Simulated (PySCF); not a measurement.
Method used: core-valence-separated Tamm–Dancoff BHandHLYP/aug-pcX-1 (pcseg-1 on H) in PySCF, non-relativistic, gas phase, PBE0-D3(BJ)/def2-SVP geometry. BHandHLYP without relativity tends to put these K edges a few eV too low, so spacings mean more than positions.

Main lines of an unknown, eV (oscillator strength): C K: 283.0 (0.053), 284.6 (0.073), 286.2 (0.022), 288.0 (0.047), 289.2 (0.015); F K: 685.7 (0.024), 685.8 (0.011), 686.3 (0.023), 686.6 (0.021), 687.1 (0.006). Listed: the first five lines at most of each edge with a tenth or more of its strongest line's intensity; roots within 0.03 eV on the same or equivalent atoms are summed. Only the lowest roots were sought, and the top ones are left out.

Question: Which candidate gives them?
A. `C=C(F)C(F)F`
B. `F/C=C/C(F)F`
C. `F/C=C(\F)CF`
D. `F/C=C(/F)CF`

Answer: B. 

- `F/C=C/C(F)F`: C K: 283.0 (0.053), 284.6 (0.073), 286.2 (0.022), 288.0 (0.047), 289.2 (0.015); F K: 685.7 (0.024), 685.8 (0.011), 686.3 (0.023), 686.6 (0.021), 687.1 (0.006). First C line listed at 283.0 eV, hole on the alkene CH carbon (1s→π*); first F line listed at 685.7 eV, hole on the fluorine of a CF2 group.
- `C=C(F)C(F)F`: C K: 282.6 (0.057), 284.7 (0.064), 286.3 (0.009), 286.7 (0.028), 287.8 (0.008); F K: 685.6 (0.025), 685.7 (0.024), 685.8 (0.010), 686.4 (0.027), 687.7 (0.012). First C line listed at 282.6 eV, hole on the terminal =CH2 carbon (1s→π*); first F line listed at 685.6 eV, hole on the fluorine of a CF2 group.
- `F/C=C(/F)CF`: C K: 284.8 (0.062), 284.9 (0.067), 286.6 (0.039), 287.5 (0.038), 287.7 (0.052); F K: 684.6 (0.028), 686.0 (0.018), 686.2 (0.013), 686.2 (0.023), 686.3 (0.018). First C line listed at 284.8 eV, hole on the vinylic C–F carbon (1s→π*); first F line listed at 684.6 eV, hole on the alkyl fluorine.
- `F/C=C(\F)CF`: C K: 285.1 (0.065), 285.3 (0.071), 287.0 (0.050), 287.1 (0.022), 287.2 (0.062); F K: 685.3 (0.030), 686.0 (0.024), 686.0 (0.026), 686.4 (0.011), 686.8 (0.010). First C line listed at 285.1 eV, hole on the vinylic C–F carbon (1s→π*); first F line listed at 685.3 eV, hole on the alkyl fluorine.

One conformer each; other structures than these candidates weren't tested.

Conformer computed: `[F:1]/[CH:2]=[CH:3]/[CH:4]([F:5])[F:6]`: C2–C3–C4–F5 -122°.

Run times: 4 timed runs behind this (inputs of 9 atoms) took 14 to 24 s of wall time each, on one thread of Arm Neoverse N1 or Arm Neoverse V1. The hosts were shared, so the times are rough.
